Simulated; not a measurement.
The same path of C3H5ClO (10 atoms, charge 0, multiplicity 1) was run twice with different band settings. Lost on the way: C4–H9. Made: C1–H9.

All numbers below come from RKS PBE-D4/STO-3G.

Relaxed end points:

```xyz
10
Properties=species:S:1:pos:R:3
C -0.414 -0.379 1.285
C 0.201 -0.268 0.076
O 1.047 -1.233 -0.522
C 0.054 0.963 -0.822
Cl -1.163 0.659 -2.202
H -1.059 0.425 1.663
H -0.293 -1.270 1.918
H 1.024 -2.003 0.171
H -0.330 1.832 -0.247
H 1.015 1.222 -1.318
```

```xyz
10
Properties=species:S:1:pos:R:3
C -0.462 -0.014 1.048
C 0.339 -0.151 -0.255
O 1.512 -0.962 -0.248
C 0.007 0.451 -1.435
Cl -1.445 1.501 -1.599
H -1.321 0.660 0.879
H -0.844 -1.001 1.382
H 1.537 -1.287 0.736
H 0.170 0.408 1.856
H 0.591 0.344 -2.363
```

Common settings: movable images 5; climbing image yes; optimiser quadratic models (default); start path through a guess of the saddle point; force threshold 0.03 eV/Å; iteration limit 60; end points relaxed.

| run | spring |
| --- | --- |
| 1 | 5.0 eV/Å² |
| 2 | 0.1 eV/Å² |

Task: What does each run give, and how far can it be trusted?

Result: Run 1: converged after 29 iterations, highest image 4.659 eV above the first end. Neighbouring images differ by up to 4.2 eV, so the band resolves the path poorly. A vibrational analysis at the climbing image gives one clearly imaginary mode, 3572i cm⁻¹: a first-order saddle point. Another band between the same ends, with other settings, climbed to 3.16 eV only, so this may not be the lowest route.
Run 2: converged after 22 iterations, highest image 3.164 eV above the first end. Neighbouring images differ by up to 2.2 eV, so the band resolves the path poorly. The order of the stationary point at the top wasn't checked.
The orbitals stay closed-shell, which can raise the energy where a bond breaks towards radicals; this wasn't checked here. Limits of this set-up: minimal basis.

Wall-clock times: PBE-D4/STO-3G relaxation (2 runs, 10 atoms), 18 to 45 s each; PBE-D4/STO-3G vibrational analysis, 2.3 min; PBE-D4/STO-3G path search (2 runs, 10 atoms), 5.7 to 5.9 min each. They ran on one thread of Intel Xeon Platinum 8259CL (Skylake/Cascade Lake). Launch command: `dft run input.yaml --threads 1 --pin off --max-ram 2048MiB --backend cpu --events-out ev --progress --plain --runs-dir out`. The times give a sense of scale, and aren't a controlled comparison. The hosts were shared with other jobs. The program was a development build.
